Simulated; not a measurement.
Counterpoise correction, worked out

The pair of NH$_{4}$⁺ (SMILES [NH4+], atoms 1–5) and CH$_{2}$O$_{2}$ (SMILES OC=O, atoms 6–10), both closed shells, in one local arrangement (a lower one may exist), relaxed at PBE0-D4/def2-TZVP:

```
10
angstrom
N 0.1471 -0.0319 -1.9534
H 1.1111 0.1584 -2.2272
H -0.1242 -0.9459 -2.3140
H -0.4578 0.6800 -2.3619
H 0.0743 -0.0097 -0.8826
O -0.0231 0.1643 2.8750
C -0.4020 -0.1403 1.6704
O 0.2050 0.1654 0.6608
H 0.8081 0.6680 2.8559
H -1.3384 -0.7085 1.6770
```

Computed with an electronic-structure code (basis: def2-TZVPPD); correlated methods freeze the cores.

MP2 total energies in eV:

| system | geometry | basis functions | energy |
| --- | --- | --- | --- |
| pair | pair | all | -6702.45766 |
| NH$_{4}$⁺ | as in the pair | all (partner as ghosts) | -1545.42327 |
| CH$_{2}$O$_{2}$ | as in the pair | all (partner as ghosts) | -5156.03364 |
| NH$_{4}$⁺ | as in the pair | its own | -1545.41603 |
| CH$_{2}$O$_{2}$ | as in the pair | its own | -5156.00698 |
| NH$_{4}$⁺ | free (PBE0-D4 minimum) | its own | -1545.47117 |
| CH$_{2}$O$_{2}$ | free (PBE0-D4 minimum) | its own | -5156.05764 |

Work out the interaction energy with and without the counterpoise correction, the superposition error, and the binding energy from the relaxed fragments.

Without correction: -6702.45766 − (-1545.41603) − (-5156.00698) = -1.03465 eV.
With correction (each fragment in the whole basis): -6702.45766 − (-1545.42327) − (-5156.03364) = -1.00075 eV = -23.08 kcal/mol.
The superposition error is the difference, 0.03390 eV, 3 % of the uncorrected value: each fragment borrows its partner's functions.
Deformation from the free shapes: 0.05514 eV for NH$_{4}$⁺ and 0.05066 eV for CH$_{2}$O$_{2}$.
Binding energy from relaxed fragments: -1.00075 + 0.05514 + 0.05066 = -0.89495 eV = -20.64 kcal/mol (electronic, without zero-point energy; negative means bound). For comparison, the corrected interaction energy by CCSD(T) at an estimated basis limit (MP2 extrapolated from triple and quadruple zeta, plus CCSD(T) − MP2 in triple zeta) is -1.034 eV.

No T1 diagnostic of these runs exceeds 0.018.

For scale, one of the runs: CCSD(T)/def2-TZVPPD, 256 basis functions, launched by `dft run in.yaml --threads 4 --pin off --events-out ev --progress --plain --max-ram 9574MiB`. Hardware: 4 CPU threads of an AMD EPYC 7R43, shared host. Wall time 94 s; peak host memory 6.1 GiB.
